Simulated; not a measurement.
Input file for the program: R-B2PLYP/def2-TZVPPD on CH3F (SMILES CF) with ghost functions. Files ending in .json are basis or fitting sets from the Basis Set Exchange.

Input:
```yaml
crystal:
  periodic: [false, false, false]
  atoms:
    - {symbol: C, position_ang: [-0.08324116, 0.48591725, -0.50535480]}
    - {symbol: F, position_ang: [-0.15483518, -0.67060525, 0.28178622]}
    - {symbol: H, position_ang: [0.83967750, 0.44876088, -1.08227253]}
    - {symbol: H, position_ang: [-0.94935309, 0.50293220, -1.16531418]}
    - {symbol: H, position_ang: [-0.08756066, 1.35383493, 0.15366398]}
basis:
  gaussian:
    orbitals: def2-TZVPPD.json
    ghost_atoms:
      - {symbol: C, position_ang: [-0.26562231, -0.19289123, 3.32684580]}
      - {symbol: N, position_ang: [-0.29742533, 0.20144683, 4.40307887]}
      - {symbol: H, position_ang: [-0.23519837, -0.54737093, 2.31566867]}
hamiltonian:
  xc: {name: B2PLYP}
magnetization: {spin_polarized: false}
correlation: {electrons: outside_noble_gas}
scf: {lower_state_search: off}
```

The log:

```
WARN dft: RAYON_NUM_THREADS=1 ignored (pool sized by the plan → 1); use --threads N
Functional definition: B2PLYP
these checks for a lower state are left out or cut short: stability, starts, cluster_reference, orbital_swaps, neighbouring_geometries, increment
integrals: 0.38 GiB planned
1307 factors; integrals over basis functions are off by at most 1.1e-3 eV
mean field: 0.88 GiB planned
mean field evaluation 1: about -3796.7516 eV, gradient 2.5e1 eV
mean field evaluation 2: about -3796.7512 eV, gradient 2.5e1 eV
mean field evaluation 4: about -3797.9362 eV, gradient 3.1e0 eV
mean field evaluation 8: about -3797.9497 eV, gradient 8.5e-3 eV
mean field -3797.94968037 eV, -139.5720764110 hartree, gradient 4.0e-6 eV, S^2 0.000000; 0 other end points of the search recorded, 0 dependent functions left out
2 core orbitals not correlated
reference -3797.94980564 eV, -139.5720810145 hartree; 7, 7 occupied and 210, 210 virtual orbitals, 1307 factors
second order -14.10572766 eV of doubles, -0.00000000 eV of singles
Total energy: -3801.75835211 eV, -139.7120425156 hartree
Checks for a lower state left out: stability, starts, cluster_reference, orbital_swaps, neighbouring_geometries, increment
```

The calculation finished and met its thresholds.

Cost: about 4 core-seconds (a rough figure).
